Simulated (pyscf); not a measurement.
A first-order saddle from PySCF, ωB97X-D3(BJ)/def2-SVP:

```
In
H 1 1.6950
H 1 1.6999 2 140.98
H 1 1.8846 2 108.72 3 -152.29
H 4 1.1924 1 74.40 2 -101.18
Bi 5 2.1228 4 169.00 1 3.38
H 6 1.7848 5 90.34 4 82.05
H 6 1.7930 7 90.07 5 102.26
```
Charge 0, spin multiplicity 1.

Surface: singlet, charge 0. Lowest wavenumbers (cm⁻¹): 1322i, 117, 135, 311, 371.

Problem. Name the species on either side of this saddle.

Solution. BiH₃ + InH₃ ⇌ H₂In–BiH₂ + H₂, a four-centre exchange read from left to right: Bi–H, H–In broken and Bi–In, H–H formed. At ωB97M-D3(BJ)/def2-TZVP it lies +18.6 kcal/mol from the left side and +35.0 kcal/mol from the right (each side as separated species at their lowest minima found). On the reactant side the descent ends in an adduct with a Bi–In contact (not fully relaxed), 9.6 kcal/mol under the separated species and 21.2 kcal/mol under the saddle at ωB97X-D3(BJ)/def2-TZVP. What is counted as formed (Bi–In) is already present as a longer contact in the reactant adduct; forming that adduct is a step of its own. At the saddle there is also a short H–In contact that neither side keeps. At ωB97X-D3(BJ)/def2-TZVP the barrier from the zero used here is 11.6 kcal/mol. One saddle was located; it need not be the lowest between these sides. Elements past Kr carry the def2 core potentials, without spin-orbit coupling.
